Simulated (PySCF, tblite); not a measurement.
## A complex of bromine monofluoride and 2 × water

A gas-phase complex of bromine monofluoride and 2 × water; neutral, singlet. The structure comes from a short search (6 tight-binding starts) and was relaxed by PBE0-D3(BJ)/def2-SVPD; another way of binding may lie lower. Frequencies by PBE0-D3(BJ)/def2-SVPD show no clear imaginary mode.

Parts: 1 = bromine monofluoride (FBr), atoms 1–2; 2 = water (O), atoms 3–5; 3 = water (O), atoms 6–8.

```xyz
8

Br    1.112   -0.414   -0.213
F    -0.515   -0.820    0.504
O     3.172    0.176   -1.176
H     2.889    0.985   -1.658
H     3.749    0.470   -0.463
O     1.879    2.280   -2.237
H     1.035    2.032   -1.840
H     1.699    2.449   -3.166
```
Atom numbers follow the order of the file, from 1.

| contact | kind (by geometry) | distance (Å) | angle (°) |
| --- | --- | --- | --- |
| H4···O6 | hydrogen bond | 1.742 | 160 |
| Br1···O3 | short halogen bond | 2.349 | 178 |

Interaction energies are complex less parts, with the parts frozen as they stand in it; counterpoise-corrected, in kcal/mol (PySCF).

**Question.** Give the interaction energy at each level run.

**Answer.** 
```
                  level  interaction  superposition error removed
wB97M-D3(BJ)/def2-TZVPD       -16.77                        -0.38
 PBE0-D3(BJ)/def2-TZVPD       -20.12                        -0.39
```

**Question.** What holds them together? Decompose the wB97M-D3(BJ)/def2-TZVPD energy: frozen parts, their antisymmetrised product, then relaxation.

**Answer.** electrostatic -42.1, Pauli repulsion +53.6, orbital relaxation -26.4, dispersion correction -2.2 kcal/mol, which sum to the value before the counterpoise correction; the Pauli term holds the exchange-correlation of the frozen density too. Of the attraction, 60 % is electrostatic, 37 % is orbital relaxation, 3 % is dispersion correction.

The parts were also relaxed and run alone, at the levels used for the complex: vibrations by PBE0-D3(BJ)/def2-SVPD; shieldings by PBE0/pcSseg-2; core levels by delta-SCF with SCAN, pcX-2 on the ionised atom and pcseg-1 elsewhere, spin-free X2C.

**Question.** What does binding change?

**Answer.** 
```csv
property,alone,in the complex,change
O3–H4 bond (Å),0.961,0.983,+0.022
"stretch carried by H4 (cm⁻¹, harmonic)","3880, 3991",3485,-450 from the mean
its infrared intensity (km/mol),"8, 79",748,
shielding of H4 (ppm),30.85,24.63,-6.22
shielding of O6 (ppm),328.9,313.9,-14.9
shielding of Br1 (ppm),-1242.7,-21.8,+1220.9
shielding of O3 (ppm),328.9,299.3,-29.5
F2 1s core level (eV),693.36,690.67,-2.69
O3 1s core level (eV),539.76,539.77,+0.01
O6 1s core level (eV),539.76,540.64,+0.89
```

**Question.** What are the binding energy from relaxed parts (wB97M-D3(BJ)/def2-TZVPD), and ΔH and ΔG of association at 298.15 K and 1 atm?

**Answer.** -15.28 kcal/mol, -11.14 with zero-point energy; ΔH -12.4 and ΔG +4.7 kcal/mol, from harmonic vibrations by PBE0-D3(BJ)/def2-SVPD with low modes damped.

Shieldings and excitations lack spin-orbit coupling, which matters at and next to atoms heavier than Zn.

Timing: 6 timed runs behind this (inputs of 8 atoms) needed 6.2 s to 3.9 min of wall time each (median 18 s), on one thread of Intel Xeon 6975P-C. Among them: PBE0/pcSseg-2 NMR shielding in PySCF, 19 s. The hosts were shared, so the times are rough.
